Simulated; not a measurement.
An input meant for MgMe(NH2) (CH₅MgN) (charge 0, singlet).

```yaml
crystal:
  periodic: [false, false, false]
  atoms:
    - {symbol: Mg, position_ang: [-0.003429, 0.005713, -0.627350]}
    - {symbol: C, position_ang: [0.001128, -0.012343, 3.313320]}
    - {symbol: H, position_ang: [0.101031, 1.901480, 4.085854]}
    - {symbol: H, position_ang: [1.613140, -1.064633, 4.065216]}
    - {symbol: H, position_ang: [-1.708830, -0.892608, 4.069984]}
    - {symbol: N, position_ang: [-0.002102, 0.017274, -4.210158]}
    - {symbol: H, position_ang: [1.533140, 0.000763, -5.346367]}
    - {symbol: H, position_ang: [-1.534077, 0.044336, -5.350498]}
basis:
  gaussian: {orbitals: STO-3G}
hamiltonian: {xc: {name: HSE06}, dispersion: d3bjatm}
accuracy: high
```

```sh
$ dft run in.yaml --threads 4 --pin off --events-out ev --progress --plain --max-ram 3916MiB
```

Shortened log:

```
Functional definition: HSE06
372 factors; integrals over basis functions are off by at most 8.1e-8 eV
97 factors; integrals over basis functions are off by at most 6.6e-10 eV
mean field evaluation 1: about -7898.0635 eV, gradient 4.3e1 eV
mean field evaluation 2: about -7599.4301 eV, gradient 1.1e2 eV
mean field evaluation 4: about -7535.5935 eV, gradient 7.1e1 eV
mean field evaluation 8: about -7913.2021 eV, gradient 5.8e0 eV
mean field evaluation 16: about -7913.2672 eV, gradient 2.2e-7 eV
mean field evaluation 32: about -7913.2661 eV, gradient 5.5e-2 eV
mean field -7913.26715376 eV, -290.8072040954 hartree, gradient 2.4e-9 eV, S^2 0.000000; 2 other end points of the search recorded, 0 dependent functions left out
reference -7913.26715718 eV, -290.8072042214 hartree; 15, 15 occupied and 9, 9 virtual orbitals, 372 factors
Total energy: -7913.36009934 eV, -290.8106197826 hartree
```

In this input the coordinates are in bohr but typed as ångström. The calculation finished and met its thresholds. The result belongs to that input, not to the species as meant.

HSE06 is defined as in plane-wave codes, on full-range PBE exchange.

The run behind this (8 atoms in its input) took 1.2 s (wall time) on 4 threads of Arm Neoverse V2. The host was shared with other jobs. The program was a development build.
